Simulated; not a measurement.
Program: an electronic-structure code.

Input:

```yaml
crystal:
  periodic: [false, false, false]
  atoms:
    - { symbol: O, position_ang: [-1.3476, 0.3705, 0.2396] }
    - { symbol: C, position_ang: [-0.0351, 0.3083, 0.1761] }
    - { symbol: C, position_ang: [0.5819, -0.7041, -0.4113] }
    - { symbol: F, position_ang: [0.0052, -1.7039, -0.9793] }
    - { symbol: F, position_ang: [1.966, -0.7271, -0.4149] }
    - { symbol: H, position_ang: [-1.6274, 1.254, 0.6931] }
    - { symbol: H, position_ang: [0.5182, 1.1343, 0.6511] }
basis:
  gaussian: { orbitals: "6-31G*" }
hamiltonian:
  xc: pbe
  dispersion: d4
neb:
  order_check: false
  images: 5
  f_tol: 0.03
  max_iterations: 8
  final_atoms:
    - { symbol: O, position_ang: [-1.3476, 0.3705, 0.2396] }
    - { symbol: C, position_ang: [-0.0351, 0.3083, 0.1761] }
    - { symbol: C, position_ang: [0.72836, 1.25528, 0.69671] }
    - { symbol: F, position_ang: [0.30597, 2.30243, 1.31305] }
    - { symbol: F, position_ang: [2.10234, 1.14757, 0.56687] }
    - { symbol: H, position_ang: [-1.6274, 1.254, 0.6931] }
    - { symbol: H, position_ang: [0.38946, -0.56404, -0.34621] }
  initial_path:
    images:
      - { positions_ang: [[-1.3476, 0.3705, 0.2396], [-0.0351, 0.3083, 0.1761], [0.5819, -0.7041, -0.4113], [0.0052, -1.7039, -0.9793], [1.966, -0.7271, -0.4149], [-1.6274, 1.254, 0.6931], [0.5182, 1.1343, 0.6511]] }
      - { positions_ang: [[-1.30862768, 0.38363894, 0.38781696], [-0.00648042, 0.3158409, 0.24990105], [0.56395405, -0.67876597, -0.40057453], [-0.05249831, -1.65431509, -0.96514517], [1.9410813, -0.70986872, -0.48167673], [-1.65583821, 1.15431376, 0.44631145], [0.57960927, 1.12115618, 0.71776698]] }
      - { positions_ang: [[-1.26965536, 0.39677789, 0.53603392], [0.02213915, 0.3233818, 0.3237021], [0.5460081, -0.65343194, -0.38984906], [-0.11019662, -1.60473018, -0.95099035], [1.91616261, -0.69263744, -0.54845347], [-1.68427643, 1.05462751, 0.1995229], [0.64101854, 1.10801235, 0.78443396]] }
      - { positions_ang: [[-1.23068304, 0.40991683, 0.68425088], [0.05075873, 0.3309227, 0.39750315], [0.52806216, -0.62809791, -0.37912359], [-0.16789493, -1.55514526, -0.93683552], [1.89124391, -0.67540616, -0.6152302], [-1.71271464, 0.95494127, -0.04726565], [0.70242782, 1.09486853, 0.85110094]] }
      - { positions_ang: [[-1.26965536, 0.39677789, 0.53603392], [0.02213915, 0.3233818, 0.3237021], [0.5948281, -0.00030527, -0.0205124], [-0.00993995, -0.26928684, -0.18687368], [1.96160927, -0.06774744, -0.2211968], [-1.68427643, 1.05462751, 0.1995229], [0.59810521, 0.54189902, 0.45199729]] }
      - { positions_ang: [[-1.30862768, 0.38363894, 0.38781696], [-0.00648042, 0.3158409, 0.24990105], [0.66159405, 0.62748736, 0.3380988], [0.14801502, 1.01657158, 0.56308816], [2.03197464, 0.53991128, 0.1728366], [-1.65583821, 1.15431376, 0.44631145], [0.49378261, -0.01107049, 0.05289365]] }
      - { positions_ang: [[-1.3476, 0.3705, 0.2396], [-0.0351, 0.3083, 0.1761], [0.72836, 1.25528, 0.69671], [0.30597, 2.30243, 1.31305], [2.10234, 1.14757, 0.56687], [-1.6274, 1.254, 0.6931], [0.38946, -0.56404, -0.34621]] }
  spring: -5.0
```

Launched with:

```bash
$ dft run input.yaml --threads 1 --pin off --max-ram 2048MiB --backend cpu --events-out ev --progress --plain --runs-dir out
```

Task: What happens when this is run?

Result: The input was rejected before any iteration.

```
Error: invalid value for `neb.spring`: must be finite and > 0; got -5 eV/Å²
```

Run time: the PBE-D4/6-31G* path search behind this (7 atoms in its input) lasted 0.03 s of wall time on one thread of Arm Neoverse V1. The host was shared, and the program was a development build.
